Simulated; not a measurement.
# C2H2O2: vertical energies of changing the electron count

What does it cost to change the electron count of C2H2O2? Aim: vertical energies of changing the electron count, for C2H2O2, run from a script. SMILES: O=CC=O.

Program: an electronic-structure code through its Python package. Level of theory: r2SCAN0/aug-cc-pVDZ. These are calculated values, not measurements.

## Step 1: The structure

Bond lengths: O1–C2 1.261 Å, C2–C3 1.510 Å, C3–O4 1.182 Å, C2–H5 1.094 Å, C3–H6 1.081 Å. Angles: O1–C2–C3 119.5°, O1–C2–H5 124.8°, C3–C2–H5 115.6°, C2–C3–O4 117.1°, C2–C3–H6 114.0°, O4–C3–H6 128.4°.

The script reads c2h2o2.xyz:

```xyz
6

O     1.17510   -0.34690   -1.25270
C     0.50030    0.33320   -0.43210
C    -0.55210   -0.34690    0.41040
O    -1.06780    0.30030    1.25400
H     0.62780    1.40550   -0.25540
H    -0.64130   -1.40920    0.22950
```

## Step 2: The script

File run_ip.py:

```python
"""Vertical ionisation energy of C2H2O2."""

import dft as az


def single_point(molecule, charge=0, unpaired=0):
    calc = molecule.calculation().basis(gaussian="aug-cc-pVDZ").functional("r2scan0")
    if charge:
        calc = calc.charge(charge)
    if unpaired:
        calc = calc.spin("collinear", total=unpaired)
    report = calc.run(threads=1).report
    if report["published_state_doubts"]:
        print("  doubts:", report["published_state_doubts"])
    return report["free_energy_ev"]


def main() -> None:
    system = az.Crystal.molecule_from_extxyz("c2h2o2.xyz")

    # delta-SCF style differences, no relaxation
    parent = single_point(system, 0, 0)
    cation = single_point(system, 1, 1)
    print(f"E(N)   = {parent:.5f} eV")
    print(f"E(N-1) = {cation:.5f} eV  (1 unpaired)")
    print(f"vertical ionisation energy {cation - parent:.3f} eV")


if __name__ == "__main__":
    main()
```

## Step 3: The calls as engine input

The engine receives this input (first run):

```yaml
crystal:
  periodic: [false, false, false]
  atoms:
    - { symbol: O, position_ang: [1.1751, -0.3469, -1.2527] }
    - { symbol: C, position_ang: [0.5003, 0.3332, -0.4321] }
    - { symbol: C, position_ang: [-0.5521, -0.3469, 0.4104] }
    - { symbol: O, position_ang: [-1.0678, 0.3003, 1.254] }
    - { symbol: H, position_ang: [0.6278, 1.4055, -0.2554] }
    - { symbol: H, position_ang: [-0.6413, -1.4092, 0.2295] }
basis:
  gaussian:
    orbitals: aug-cc-pVDZ
hamiltonian:
  xc: r2scan0
```

## Step 4: Launch

Started as:

```
python run_ip.py
```

Standard output:

```text
E(N)   = -6195.74497 eV
E(N-1) = -6185.20930 eV  (1 unpaired)
vertical ionisation energy 10.536 eV
```

Wall time 16 s (1 thread of AMD EPYC 7B13 (Zen 3), shared host); peak memory 0.33 GiB.

## Step 5: Inputs of later runs

The engine's inputs for the other runs:

Run 2, against run 1:

```diff
@@ -14,0 +15,4 @@
+magnetization:
+  spin_polarized: true
+  initial_magnetization: 1.0
+total_charge: 1.0
```

## Step 6: The runs side by side

One row for each of the 2 runs:

```csv
run,system,unpaired or total moment,energy (eV),<S²>,SCF cycles,CPU time (s)
1,C2H2O2,not set,-6195.7450,0.00,17,3.2
2,"C2H2O2, charge +1",1,-6185.2093,0.77,40,12
```

Totals carry meaning only in balanced differences at one level of theory.

## Step 7: What came out

| quantity | value |
| --- | --- |
| vertical ionisation energy | 10.536 eV |
| runs compared | 2 |

**Reading.** The ionisation energy is a difference of two total energies at the neutral geometry. At this unrelaxed geometry removing an electron costs 10.54 eV. The geometry is a force-field or estimated start, not a minimum of this method, and the basis set is short of its limit. All parts are taken at fixed geometry, without zero-point energy. At an unrelaxed start these energies can be a whole eV from those at the minimum, and a small affinity can change sign.
